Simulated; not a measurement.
Program: an electronic-structure code.

Input file:

```yaml
crystal:
  periodic: [false, false, false]
  atoms:
    - { symbol: Al, position_ang: [0.061131, 0.225189, 0.014061] }
    - { symbol: C, position_ang: [0.029557, -0.08437, 1.953008] }
    - { symbol: H, position_ang: [-0.793756, -0.751976, 2.23223] }
    - { symbol: H, position_ang: [0.961888, -0.531131, 2.313396] }
    - { symbol: H, position_ang: [-0.122661, 0.855029, 2.497642] }
    - { symbol: "N", position_ang: [1.552634, -0.093155, -0.921727] }
    - { symbol: H, position_ang: [2.419358, -0.43771, -0.531273] }
    - { symbol: H, position_ang: [1.628887, 0.053307, -1.919012] }
    - { symbol: H, position_ang: [0.211131, 0.325189, 0.014061] }
basis:
  gaussian: { orbitals: "6-31G" }
hamiltonian:
  xc: cam_b3lyp
  dispersion: d4
md:
  timestep: 1.0
  n_steps: 25
  ensemble: nvt_langevin
  temperature: 400.0
  initial_velocities: maxwell_boltzmann
  seed: 386652
  friction: 0.05
```

Command:

```bash
$ dft run input.yaml --threads 1 --pin off --max-ram 2048MiB --backend cpu --events-out ev --progress --plain --runs-dir out
```

What happens when this is run, and what is wrong with the input?

The last atom was typed 0.18 Å from the first. The program accepted the input, but its numbers aren't properties of this system. The calculation hadn't finished when its time ran out.

```
md step     0: t =     0.00 fs  T =   355.6 K  F+E_penalty+E_count = -8791.30723500 eV  E_kin = 0.413632 eV  (25 SCF iters)
[... lines left out ...]
Error: SIGTERM received: run cancelled behind 629 evaluations of the mean field
```

The CAM-B3LYP-D4/6-31G dynamics run behind this (9 atoms in its input) was stopped at its time limit after 90 s of wall time on one thread of Arm Neoverse V2, with a peak memory of 0.12 GiB. The host was shared with other jobs. The program was a development build.
